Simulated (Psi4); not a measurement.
# BH3O (BH2(OH)): TPSS/cc-pVTZ (sweep point 9)

What is the vertical electron affinity of BH3O (BH2(OH)) at TPSS/cc-pVTZ (sweep point 9)? The job is set up through a Python script.

Program for the calculation: Psi4 1.11.

### Step 1. The structure to begin with

BH3O: 5 atoms, total charge 0, spin state singlet. As SMILES, `[H]B([H])O`. Geometry: relaxed at GFN2-xTB.

Bond lengths: B1–O4 1.325 Å, B1–H2 1.172 Å, B1–H3 1.182 Å, O4–H5 0.958 Å. Angles: B1–O4–H5 117.9°, H2–B1–O4 115.8°, H3–B1–O4 122.8°, H2–B1–H3 121.4°.

### Step 2. The energy at TPSS/cc-pVTZ (sweep point 9)

The input, bh3o.py:

```python
import psi4

psi4.set_memory(1600000000)
psi4.set_num_threads(1)
psi4.set_output_file('psi4.out', False)

mol = psi4.geometry("""
0 1
B      0.51205909     0.57160436    -0.20503528
H      2.65232510     0.73706878    -0.74759455
H     -0.81808134     2.36472768    -0.15250090
O     -0.30126014    -1.73609139     0.32973831
H     -2.04506161    -1.93730943     0.77539242
units au
symmetry c1
""")

options = {'basis': 'cc-pVTZ', 'puream': True, 'scf_type': 'pk', 'dft_radial_points': 99, 'dft_spherical_points': 590}
psi4.set_options(options)

E, wfn = psi4.energy("tpss", molecule=mol, return_wfn=True)
print('E =', round(E, 9))
for k, v in sorted(psi4.core.scalar_variables().items()):
    print(f'{k:45s} {v:18.10f}')
```

Command:

```bash
python bh3o.py
```

psi4.out:

```text
[...]
  Running in c1 symmetry.
[...]
  Nuclear repulsion =   30.808510956533365
[...]
  Multiplicity = 1
[...]
  Nalpha       = 8
  Nbeta        = 8
[...]
    Number of basis functions: 102
[...]
   @RKS iter   1:  -101.75654156084376   -3.34876e-01   7.16855e-03 DIIS/ADIIS
[...]
   @RKS iter   8:  -101.96220130252385   -1.96312e-08   2.99844e-07 DIIS
[...]
    Orbital Energies [Eh]
    ---------------------
    Doubly Occupied:
       1A    -18.916312     2A     -6.600005     3A     -0.980197
       4A     -0.539442     5A     -0.416852     6A     -0.364149
       7A     -0.337524     8A     -0.273954
[...]
  @RKS Final Energy:  -101.96220130252385
   => Energetics <=
    Nuclear Repulsion Energy =             30.8085109565333646
    One-Electron Energy =                -199.2070347693854728
    Two-Electron Energy =                  80.2669032070370463
    DFT Exchange-Correlation Energy =     -13.8305806967087861
    Empirical Dispersion Energy =           0.0000000000000000
    VV10 Nonlocal Energy =                  0.0000000000000000
    Total Energy =                       -101.9622013025238516
[...]
 Multipole Moments:
 ------------------------------------------------------------------------------------
     Multipole            Electronic (a.u.)      Nuclear  (a.u.)        Total (a.u.)
 ------------------------------------------------------------------------------------
 L = 1.  Multiply by 2.5417464519 to convert [e a0] to [Debye]
 Dipole X            :         -0.2432564           -0.3836744           -0.6269308
 Dipole Y            :         -1.0415574            0.9515604           -0.0899970
 Dipole Z            :          0.2163752           -0.0525035            0.1638717
 Magnitude           :                                                    0.6542137
[...]
```

On the terminal:

```text
E = -101.962201303
CURRENT ENERGY                                   -101.9622013025
CURRENT REFERENCE ENERGY                         -101.9622013025
DD SOLVATION ENERGY                                 0.0000000000
DFT FUNCTIONAL TOTAL ENERGY                      -101.9622013025
DFT TOTAL ENERGY                                 -101.9622013025
DFT VV10 ENERGY                                     0.0000000000
DFT XC ENERGY                                     -13.8305806967
GRID ELECTRONS ALPHA                                7.9999999579
GRID ELECTRONS BETA                                 7.9999999579
GRID ELECTRONS TOTAL                               15.9999999158
NUCLEAR REPULSION ENERGY                           30.8085109565
ONE-ELECTRON ENERGY                              -199.2070347694
PCM POLARIZATION ENERGY                             0.0000000000
PE ENERGY                                           0.0000000000
SCF ITERATION ENERGY                             -101.9622013025
SCF ITERATIONS                                      8.0000000000
SCF TOTAL ENERGY                                 -101.9622013025
TWO-ELECTRON ENERGY                                80.2669032070
XC GRID RADIAL POINTS                              99.0000000000
XC GRID SPHERICAL POINTS                          590.0000000000
XC GRID TOTAL POINTS                           281195.0000000000
```

It took 24 s on 1 thread of Intel Xeon Platinum 8488C (Sapphire Rapids), shared host; peak memory 0.77 GiB.

### Step 3. The doublet anion, same level

The input, calc.py:

```python
import psi4

psi4.set_memory('1600 MB')
psi4.set_num_threads(1)
psi4.set_output_file('run.log', False)

geom = psi4.geometry("""
-1 2
B      0.51205909     0.57160436    -0.20503528
H      2.65232510     0.73706878    -0.74759455
H     -0.81808134     2.36472768    -0.15250090
O     -0.30126014    -1.73609139     0.32973831
H     -2.04506161    -1.93730943     0.77539242
units bohr
symmetry c1
""")

psi4.set_options({
    'basis': 'cc-pVTZ',
    'reference': 'uks',
    'puream': True,
    'scf_type': 'pk',
    'dft_radial_points': 99,
    'dft_spherical_points': 590,
    'maxiter': 150,
})

e, wfn = psi4.energy('tpss', return_wfn=True)
print(f'tpss energy: {e:.10f} Eh')
for k, v in sorted(psi4.core.scalar_variables().items()):
    print(f'{k:45s} {v:18.10f}')
```

Command:

```bash
python calc.py
```

run.log:

```text
[...]
  Running in c1 symmetry.
[...]
  Nuclear repulsion =   30.808510956533365
[...]
  Multiplicity = 2
[...]
  Nalpha       = 9
  Nbeta        = 8
[...]
    Number of basis functions: 102
[...]
   @UKS iter   1:  -101.45487312595681   -3.32071e-02   9.22187e-03 ADIIS/DIIS
[...]
   @UKS iter   9:  -101.89084278964600   -1.87722e-08   4.36881e-07 DIIS
[...]
   @S^2 Observed:                7.529306528E-01
[...]
    Orbital Energies [Eh]
    ---------------------
    Alpha Occupied:
       1A    -18.643534     2A     -6.304647     3A     -0.719239
       4A     -0.281195     5A     -0.157905     6A     -0.105397
       7A     -0.083675     8A     -0.017277     9A      0.178770
    Alpha Virtual:
      10A      0.211128    11A      0.312386    12A      0.320446
      13A      0.338984    14A      0.378378    15A      0.386445
      16A      0.392387    17A      0.534383    18A      0.578823
      19A      0.607505    20A      0.636007    21A      0.679517
      22A      0.731906    23A      0.744648    24A      0.826016
      25A      0.826407    26A      0.914886    27A      0.959390
[...]
  @UKS Final Energy:  -101.89084278964600
   => Energetics <=
    Nuclear Repulsion Energy =             30.8085109565333646
    One-Electron Energy =                -203.3883849031948046
    Two-Electron Energy =                  84.7434902066027007
    DFT Exchange-Correlation Energy =     -14.0544590495872583
    Empirical Dispersion Energy =           0.0000000000000000
    VV10 Nonlocal Energy =                  0.0000000000000000
    Total Energy =                       -101.8908427896460012
[...]
 Multipole Moments:
 ------------------------------------------------------------------------------------
     Multipole            Electronic (a.u.)      Nuclear  (a.u.)        Total (a.u.)
 ------------------------------------------------------------------------------------
 L = 1.  Multiply by 2.5417464519 to convert [e a0] to [Debye]
 Dipole X            :         -0.6520326           -0.3836744           -1.0357070
 Dipole Y            :         -2.3044687            0.9515604           -1.3529084
 Dipole Z            :          0.4971145           -0.0525035            0.4446111
 Magnitude           :                                                    1.7608887
[...]
```

On the terminal:

```text
tpss energy: -101.8908427896 Eh
CURRENT ENERGY                                   -101.8908427896
CURRENT REFERENCE ENERGY                         -101.8908427896
DD SOLVATION ENERGY                                 0.0000000000
DFT FUNCTIONAL TOTAL ENERGY                      -101.8908427896
DFT TOTAL ENERGY                                 -101.8908427896
DFT VV10 ENERGY                                     0.0000000000
DFT XC ENERGY                                     -14.0544590496
GRID ELECTRONS ALPHA                                9.0000000309
GRID ELECTRONS BETA                                 7.9999999539
GRID ELECTRONS TOTAL                               16.9999999848
NUCLEAR REPULSION ENERGY                           30.8085109565
ONE-ELECTRON ENERGY                              -203.3883849032
PCM POLARIZATION ENERGY                             0.0000000000
PE ENERGY                                           0.0000000000
SCF ITERATION ENERGY                             -101.8908427896
SCF ITERATIONS                                      9.0000000000
SCF TOTAL ENERGY                                 -101.8908427896
TWO-ELECTRON ENERGY                                84.7434902066
XC GRID RADIAL POINTS                              99.0000000000
XC GRID SPHERICAL POINTS                          590.0000000000
XC GRID TOTAL POINTS                           281195.0000000000
```

Run time: 40 s. Hardware: 1 thread of Intel Xeon Platinum 8488C (Sapphire Rapids), shared host; peak memory 0.78 GiB.

### Step 4. What came out

Level: TPSS/cc-pVTZ (sweep point 9).

| quantity | value |
| --- | --- |
| singlet BH3O: total energy | -101.96220 Eh |
| singlet BH3O: dipole moment | 1.66 D |
| singlet BH3O: HOMO energy | -7.45 eV |
| singlet BH3O: LUMO energy | -0.99 eV |
| singlet BH3O: HOMO–LUMO gap | 6.46 eV |
| doublet anion: total energy | -101.89084 Eh |
| doublet anion: HOMO energy (highest over α and β) | 4.86 eV |
| doublet anion: LUMO energy (lowest over α and β) | 5.75 eV |
| doublet anion: ⟨S²⟩ | 0.753 |
| vertical electron affinity (to the doublet anion) | -1.942 eV |

In words: The anion lies 1.94 eV (187 kJ/mol) above the neutral: the electron isn't bound at this level, and such a value depends on the basis. Without diffuse functions anions come out too high. The HOMO (doublet anion) lies at positive energy, 4.86 eV, as semi-local functionals often give for anions; only total energies tell whether the electron is bound.
